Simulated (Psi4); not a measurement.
**PKZB/DZ (density fitting, Cartesian functions) run of SiH4O2 (Si(OH)2H2)**

Aim: the vertical electron affinity of SiH4O2 (Si(OH)2H2) at PKZB/DZ (density fitting, Cartesian functions), from 2 runs. 

The calculation is run with Psi4 1.11.

### 1 The structure to begin with

SiH4O2 has 7 atoms, charge 0, and is taken as a singlet. As SMILES, `[H][Si]([H])(O)O`. The coordinates come from a GFN2-xTB relaxation. This is one conformer, not always the lowest.

Bond lengths: Si1–O2 1.634 Å, Si1–O4 1.617 Å, O2–H3 0.951 Å, O4–H5 0.954 Å, Si1–H6 1.456 Å, Si1–H7 1.462 Å. Angles: O2–Si1–O4 105.5°, Si1–O2–H3 120.5°, O2–Si1–H6 111.7°, O2–Si1–H7 109.2°, O4–Si1–H6 106.2°, O4–Si1–H7 110.7°, Si1–O4–H5 119.4°, H6–Si1–H7 113.2°.

### 2 A single-point energy at PKZB/DZ (density fitting, Cartesian functions)

File job.json:

```json
{
 "schema_name": "qcschema_input",
 "schema_version": 1,
 "molecule": {
  "schema_name": "qcschema_molecule",
  "schema_version": 2,
  "symbols": ["Si", "O", "H", "O", "H", "H", "H"],
  "geometry": [-0.47668341, 0.12033776, -0.65492238, -0.37361775, 0.08407392, 2.43067913, -1.88165699, 0.2400897, 3.39502526, 2.42674849, -0.13768545, -1.57193088, 3.65408782, -0.81995217, -0.44261165, -1.37339626, 2.53727858, -1.61577253, -1.9754819, -2.02414234, -1.54046694],
  "molecular_charge": 0,
  "molecular_multiplicity": 1,
  "fix_symmetry": "c1",
  "fix_com": true,
  "fix_orientation": true
 },
 "driver": "energy",
 "model": {
  "method": "pkzb",
  "basis": "DZ"
 },
 "keywords": {
  "scf_type": "disk_df"
 }
}
```

Launch:

```sh
$ psi4 --qcschema job.json -n 1 --memory 1600MB
```

stdout (excerpt; [...] marks lines left out):

```text
[...]
  Running in c1 symmetry.
[...]
  Nuclear repulsion =  122.218765949476975
[...]
  Multiplicity = 1
[...]
  Nalpha       = 17
  Nbeta        = 17
[...]
    Number of basis functions: 46
[...]
   @DF-RKS iter   1:  -441.33290872219908    4.89636e-02   2.00879e-02 DIIS/ADIIS
[...]
   @DF-RKS iter   9:  -441.67757893624309   -1.37334e-09   7.84460e-08 DIIS
[...]
    Orbital Energies [Eh]
    ---------------------
    Doubly Occupied:
       1A    -65.461524     2A    -18.764103     3A    -18.751505
       4A     -5.138840     5A     -3.521707     6A     -3.519516
       7A     -3.516883     8A     -0.957321     9A     -0.931110
      10A     -0.542606    11A     -0.478950    12A     -0.405830
      13A     -0.364025    14A     -0.298047    15A     -0.288843
      16A     -0.266429    17A     -0.243878
[...]
  @DF-RKS Final Energy:  -441.67757893624309
   => Energetics <=
    Nuclear Repulsion Energy =            122.2187659494769747
    One-Electron Energy =                -853.2874748339158941
    Two-Electron Energy =                 328.4416733346218393
    DFT Exchange-Correlation Energy =     -39.0505433864259786
    Empirical Dispersion Energy =           0.0000000000000000
    VV10 Nonlocal Energy =                  0.0000000000000000
    Total Energy =                       -441.6775789362430942
[...]
 Multipole Moments:
 ------------------------------------------------------------------------------------
     Multipole            Electronic (a.u.)      Nuclear  (a.u.)        Total (a.u.)
 ------------------------------------------------------------------------------------
 L = 1.  Multiply by 2.5417464519 to convert [e a0] to [Debye]
 Dipole X            :         -8.8569543            8.1750309           -0.6819234
 Dipole Y            :         -1.3640019            1.1891102           -0.1748918
 Dipole Z            :          3.0681676           -2.5027532            0.5654144
 Magnitude           :                                                    0.9029398
[...]
```

The result, in JSON:

```text
{
 "driver": "energy",
 "model": {
  "method": "pkzb",
  "basis": "DZ"
 },
 "success": true,
 "return_result": -441.6775789362431,
 "properties": {
  "calcinfo_nbasis": 46,
  "calcinfo_nmo": 46,
  "calcinfo_nalpha": 17,
  "calcinfo_nbeta": 17,
  "calcinfo_natom": 7,
  "nuclear_repulsion_energy": 122.21876594947697,
  "return_energy": -441.6775789362431,
  "scf_one_electron_energy": -853.2874748339159,
  "scf_two_electron_energy": 328.44167333462184,
  "scf_xc_energy": -39.05054338642598,
  "scf_dipole_moment": [-0.6819234395142022, -0.1748917615312704, 0.5654144459116903],
  "scf_total_energy": -441.6775789362431,
  "scf_iterations": 9
 }
}
```

It took 11 s on 1 thread of Intel Xeon Platinum 8259CL at 2.50GHz (Skylake/Cascade Lake), shared host; peak memory 0.63 GiB.

### 3 The doublet anion at the same level

File job.in:

```
memory 1.6 GB

molecule system {
  -1 2
  Si    -0.252250     0.063680    -0.346570
  O     -0.197710     0.044490     1.286260
  H     -0.995730     0.127050     1.796570
  O      1.284180    -0.072860    -0.831830
  H      1.933660    -0.433900    -0.234220
  H     -0.726770     1.342670    -0.855030
  H     -1.045380    -1.071130    -0.815180
  symmetry c1
  no_reorient
  no_com
}

set globals {
  reference uks
  scf_type  disk_df
}

e_tot, wfn = energy("pkzb/DZ", return_wfn=True)
```

Launch:

```sh
$ psi4 -n 1 job.in job.out
```

job.out (excerpt; [...] marks lines left out):

```text
[...]
  Running in c1 symmetry.
[...]
  Nuclear repulsion =  122.218765821461631
[...]
  Multiplicity = 2
[...]
  Nalpha       = 18
  Nbeta        = 17
[...]
    Number of basis functions: 46
[...]
   @DF-UKS iter   1:  -441.11996811530094    2.61904e-01   2.20746e-02 DIIS/ADIIS
[...]
   @DF-UKS iter  10:  -441.56208349315182   -3.20695e-08   8.77799e-07 DIIS
[...]
   @S^2 Observed:                7.519419607E-01
[...]
    Orbital Energies [Eh]
    ---------------------
    Alpha Occupied:
       1A    -65.214044     2A    -18.529671     3A    -18.520323
       4A     -4.888586     5A     -3.270448     6A     -3.269619
       7A     -3.268051     8A     -0.724442     9A     -0.696823
      10A     -0.310711    11A     -0.248809    12A     -0.171055
      13A     -0.132979    14A     -0.074776    15A     -0.065466
      16A     -0.041136    17A     -0.016493    18A      0.213437
    Alpha Virtual:
      19A      0.245923    20A      0.282614    21A      0.313689
      22A      0.369018    23A      0.371693    24A      0.501268
      25A      0.519755    26A      0.640360    27A      0.666241
[...]
  @DF-UKS Final Energy:  -441.56208349315182
   => Energetics <=
    Nuclear Repulsion Energy =            122.2187658214616306
    One-Electron Energy =                -861.1901293586012116
    Two-Electron Energy =                 336.6883911698313341
    DFT Exchange-Correlation Energy =     -39.2791111258435706
    Empirical Dispersion Energy =           0.0000000000000000
    VV10 Nonlocal Energy =                  0.0000000000000000
    Total Energy =                       -441.5620834931518175
[...]
 Multipole Moments:
 ------------------------------------------------------------------------------------
     Multipole            Electronic (a.u.)      Nuclear  (a.u.)        Total (a.u.)
 ------------------------------------------------------------------------------------
 L = 1.  Multiply by 2.5417464519 to convert [e a0] to [Debye]
 Dipole X            :         -8.1072370            8.1750308            0.0677938
 Dipole Y            :         -1.4717832            1.1891102           -0.2826730
 Dipole Z            :          3.3595165           -2.5027533            0.8567632
 Magnitude           :                                                    0.9047338
[...]
```

Run time: 16 s. Hardware: 1 thread of Intel Xeon Platinum 8259CL at 2.50GHz (Skylake/Cascade Lake), shared host; peak memory 0.63 GiB.

### 4 Summary of results

Level: PKZB/DZ (density fitting, Cartesian functions).

```
                                         quantity          value
                     singlet SiH4O2: total energy  -441.67758 Eh
                    singlet SiH4O2: dipole moment         2.30 D
                      singlet SiH4O2: HOMO energy       -6.64 eV
                      singlet SiH4O2: LUMO energy        0.60 eV
                    singlet SiH4O2: HOMO–LUMO gap        7.24 eV
                      doublet anion: total energy  -441.56208 Eh
doublet anion: HOMO energy (highest over α and β)        5.81 eV
 doublet anion: LUMO energy (lowest over α and β)        6.69 eV
                              doublet anion: ⟨S²⟩          0.752
vertical electron affinity (to the doublet anion)      -3.143 eV
```

What this shows: The anion lies 3.14 eV (72 kcal/mol) above the neutral: the electron isn't bound at this level, and such a value depends on the basis. Without diffuse functions anions come out too high. 
